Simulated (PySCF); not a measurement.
# SN at other levels of theory, part 3 of 4

PySCF 2.14.0; each run moves one setting of the base script, with the edits that it forces.

**6. CCSD**

Run 4 changes step after the SCF: optimize → ccsd.

Contents of input.py:

```python
from pyscf import gto, scf, cc

mol = gto.M(
    atom='S 0 0 0; N 0 0 1.328',
    basis='minao',
    charge=0,
    spin=1,
    verbose=4,
)
mf = scf.UHF(mol)
mf.kernel()
mycc = cc.CCSD(mf)
mycc.kernel()
mf.dip_moment()
print('orbital energies (hartree):', [e[max(0, n-3):n+3].round(4) for e, n in zip(mf.mo_energy, mol.nelec)])
```

The run is started by

```
> OMP_NUM_THREADS=1 python input.py
```

What it wrote:

```text
PySCF version 2.14.0

[INPUT] verbose = 4
[INPUT] num. atoms = 2
[INPUT] num. electrons = 23
[INPUT] charge = 0
[INPUT] spin (= nelec alpha-beta = 2S) = 1
[INPUT] symmetry False subgroup None
[INPUT] Mole.unit = angstrom
[INPUT] Symbol           X                Y                Z      unit          X                Y                Z       unit  Magmom
[INPUT]  1 S      0.000000000000   0.000000000000   0.000000000000 AA    0.000000000000   0.000000000000   0.000000000000 Bohr   0.0
[INPUT]  2 N      0.000000000000   0.000000000000   1.328000000000 AA    0.000000000000   0.000000000000   2.509556293422 Bohr   0.0

nuclear repulsion = 44.6294033306024
number of shells = 4
number of NR pGTOs = 67
number of NR cGTOs = 14
basis = minao
ecp = {}

******** <class 'pyscf.scf.uhf.UHF'> ********
method = UHF
initial guess = minao
damping factor = 0
level_shift factor = 0
DIIS = <class 'pyscf.scf.diis.CDIIS'>
diis_start_cycle = 1
diis_space = 8
diis_damp = 0
SCF conv_tol = 1e-09
SCF conv_tol_grad = None
SCF max_cycles = 50
direct_scf = True
direct_scf_tol = 1e-13
number electrons alpha = 12  beta = 11
Set gradient conv threshold to 3.16228e-05
init E= -452.409234147268

[... the frontier-level lines of each cycle are left out ...]

cycle= 1 E= -451.611618043558  delta_E= 0.798  |g|= 0.156  |ddm|= 1.94
cycle= 2 E= -451.630802458215  delta_E= -0.0192  |g|= 0.105  |ddm|= 0.353
cycle= 3 E= -451.637539492098  delta_E= -0.00674  |g|= 0.0256  |ddm|= 0.152
cycle= 4 E= -451.638774215688  delta_E= -0.00123  |g|= 0.00929  |ddm|= 0.0936
cycle= 5 E= -451.639073136071  delta_E= -0.000299  |g|= 0.00573  |ddm|= 0.0406
cycle= 6 E= -451.639267358234  delta_E= -0.000194  |g|= 0.00419  |ddm|= 0.0318
cycle= 7 E= -451.639465284163  delta_E= -0.000198  |g|= 0.00266  |ddm|= 0.0491
cycle= 8 E= -451.639580027945  delta_E= -0.000115  |g|= 0.00057  |ddm|= 0.0607
cycle= 9 E= -451.639581907326  delta_E= -1.88e-06  |g|= 0.000155  |ddm|= 0.00675
cycle= 10 E= -451.639582020292  delta_E= -1.13e-07  |g|= 2.44e-05  |ddm|= 0.00182
cycle= 11 E= -451.639582021117  delta_E= -8.25e-10  |g|= 9.91e-06  |ddm|= 0.000105
Extra cycle  E= -451.639582021222  delta_E= -1.05e-10  |g|= 4.9e-06  |ddm|= 2.6e-05
converged SCF energy = -451.639582021222  <S^2> = 0.77857564  2S+1 = 2.0283744

******** <class 'pyscf.cc.uccsd.UCCSD'> ********
CC2 = 0
CCSD nocc = (np.int64(12), np.int64(11)), nmo = (14, 14)
max_cycle = 50
direct = 0
conv_tol = 1e-07
conv_tol_normt = 1e-06
diis_space = 6
diis_start_cycle = 0
diis_start_energy_diff = 1e+09
Init t2, MP2 energy = -0.0708655304935843
Init E_corr(UCCSD) = -0.0708655305185697
cycle = 1  E_corr(UCCSD) = -0.0765688680170604  dE = -0.0057033375  norm(t1,t2) = 0.0540869
cycle = 2  E_corr(UCCSD) = -0.0790880387604675  dE = -0.00251917074  norm(t1,t2) = 0.0255818
cycle = 3  E_corr(UCCSD) = -0.0814783132191365  dE = -0.00239027446  norm(t1,t2) = 0.0156585
cycle = 4  E_corr(UCCSD) = -0.081469485906571  dE = 8.82731257e-06  norm(t1,t2) = 0.00428083
cycle = 5  E_corr(UCCSD) = -0.0814989841212743  dE = -2.94982147e-05  norm(t1,t2) = 0.00184513
cycle = 6  E_corr(UCCSD) = -0.0815294816866446  dE = -3.04975654e-05  norm(t1,t2) = 0.00092929
cycle = 7  E_corr(UCCSD) = -0.0815333699735433  dE = -3.8882869e-06  norm(t1,t2) = 0.000347198
cycle = 8  E_corr(UCCSD) = -0.0815398174774841  dE = -6.44750394e-06  norm(t1,t2) = 7.98705e-05
cycle = 9  E_corr(UCCSD) = -0.0815405297030297  dE = -7.12225546e-07  norm(t1,t2) = 2.19045e-05
cycle = 10  E_corr(UCCSD) = -0.0815404045935196  dE = 1.2510951e-07  norm(t1,t2) = 6.0651e-06
cycle = 11  E_corr(UCCSD) = -0.0815402771949749  dE = 1.27398545e-07  norm(t1,t2) = 2.71842e-06
cycle = 12  E_corr(UCCSD) = -0.0815402874753753  dE = -1.02804004e-08  norm(t1,t2) = 1.23108e-06
cycle = 13  E_corr(UCCSD) = -0.0815403054852245  dE = -1.80098492e-08  norm(t1,t2) = 3.75918e-07
UCCSD converged
E(UCCSD) = -451.7211223267072  E_corr = -0.08154030548522448
Dipole moment(X, Y, Z, Debye): -0.00000,  0.00000, -1.46239
orbital energies (hartree): [array([-0.6011, -0.5699, -0.374 ,  0.0385,  0.4855]), array([-0.5765, -0.5427, -0.5335,  0.0922,  0.1379,  0.5239])]
```

It took 1.3 s on 1 thread of Intel Xeon Platinum 8375C at 2.90GHz, shared host.

Result: E(SCF) = -451.639582 Eh (no change), 11 cycles, E(CCSD) − E(SCF) = -0.08154 Eh, ⟨S²⟩ = 0.779, μ = 1.46 D (of the SCF density).

The bond length is a typed value, not an optimised one.

**7. Stability test**

Run 5 changes step after the SCF: optimize → stability.

Contents of input.py:

```python
from pyscf import gto, scf

mol = gto.M(
    atom='S 0 0 0; N 0 0 1.328',
    basis='minao',
    charge=0,
    spin=1,
    verbose=4,
)
mf = scf.UHF(mol)
mf.kernel()
mf.stability(internal=True, external=True)
mf.dip_moment()
print('orbital energies (hartree):', [e[max(0, n-3):n+3].round(4) for e, n in zip(mf.mo_energy, mol.nelec)])
```

The run is started by

```
> OMP_NUM_THREADS=1 python input.py
```

What it wrote:

```text
PySCF version 2.14.0

[INPUT] verbose = 4
[INPUT] num. atoms = 2
[INPUT] num. electrons = 23
[INPUT] charge = 0
[INPUT] spin (= nelec alpha-beta = 2S) = 1
[INPUT] symmetry False subgroup None
[INPUT] Mole.unit = angstrom
[INPUT] Symbol           X                Y                Z      unit          X                Y                Z       unit  Magmom
[INPUT]  1 S      0.000000000000   0.000000000000   0.000000000000 AA    0.000000000000   0.000000000000   0.000000000000 Bohr   0.0
[INPUT]  2 N      0.000000000000   0.000000000000   1.328000000000 AA    0.000000000000   0.000000000000   2.509556293422 Bohr   0.0

nuclear repulsion = 44.6294033306024
number of shells = 4
number of NR pGTOs = 67
number of NR cGTOs = 14
basis = minao
ecp = {}

******** <class 'pyscf.scf.uhf.UHF'> ********
method = UHF
initial guess = minao
damping factor = 0
level_shift factor = 0
DIIS = <class 'pyscf.scf.diis.CDIIS'>
diis_start_cycle = 1
diis_space = 8
diis_damp = 0
SCF conv_tol = 1e-09
SCF conv_tol_grad = None
SCF max_cycles = 50
direct_scf = True
direct_scf_tol = 1e-13
number electrons alpha = 12  beta = 11
Set gradient conv threshold to 3.16228e-05
init E= -452.409234147268

[... the frontier-level lines of each cycle are left out ...]

cycle= 1 E= -451.611618043558  delta_E= 0.798  |g|= 0.156  |ddm|= 1.94
cycle= 2 E= -451.630802458215  delta_E= -0.0192  |g|= 0.105  |ddm|= 0.353
cycle= 3 E= -451.637539492098  delta_E= -0.00674  |g|= 0.0256  |ddm|= 0.152
cycle= 4 E= -451.638774215688  delta_E= -0.00123  |g|= 0.00929  |ddm|= 0.0936
cycle= 5 E= -451.639073136071  delta_E= -0.000299  |g|= 0.00573  |ddm|= 0.0406
cycle= 6 E= -451.639267358234  delta_E= -0.000194  |g|= 0.00419  |ddm|= 0.0318
cycle= 7 E= -451.639465284163  delta_E= -0.000198  |g|= 0.00266  |ddm|= 0.0491
cycle= 8 E= -451.639580027945  delta_E= -0.000115  |g|= 0.00057  |ddm|= 0.0607
cycle= 9 E= -451.639581907326  delta_E= -1.88e-06  |g|= 0.000155  |ddm|= 0.00675
cycle= 10 E= -451.639582020292  delta_E= -1.13e-07  |g|= 2.44e-05  |ddm|= 0.00182
cycle= 11 E= -451.639582021117  delta_E= -8.25e-10  |g|= 9.91e-06  |ddm|= 0.000105
Extra cycle  E= -451.639582021222  delta_E= -1.05e-10  |g|= 4.9e-06  |ddm|= 2.6e-05
converged SCF energy = -451.639582021222  <S^2> = 0.77857564  2S+1 = 2.0283744
uhf_internal: lowest eigs of H = [5.63167731e-07 1.12052059e-01 1.58048464e-01]
<class 'pyscf.scf.uhf.UHF'> wavefunction is stable in the internal stability analysis
uhf_real2complex: lowest eigs of H = [0.00023172 0.14671448 0.16757896]
<class 'pyscf.scf.uhf.UHF'> wavefunction is stable in the real -> complex stability analysis
uhf_external: lowest eigs of H = [6.84242525e-06 9.49210196e-03 5.68572192e-02]
<class 'pyscf.scf.uhf.UHF'> wavefunction is stable in the UHF/UKS -> GHF/GKS stability analysis
Dipole moment(X, Y, Z, Debye): -0.00000,  0.00000, -1.46239
orbital energies (hartree): [array([-0.6011, -0.5699, -0.374 ,  0.0385,  0.4855]), array([-0.5765, -0.5427, -0.5335,  0.0922,  0.1379,  0.5239])]
```

It took 0.94 s on 1 thread of Intel Xeon Platinum 8375C at 2.90GHz, shared host.

Outcome: E(SCF) = -451.639582 Eh (no change), 11 cycles, ⟨S²⟩ = 0.779, μ = 1.46 D, internal stable; real -> complex stable; UHF/UKS -> GHF/GKS stable.

The bond length is a typed value, not an optimised one.

(Continued in part 4 of 4.)
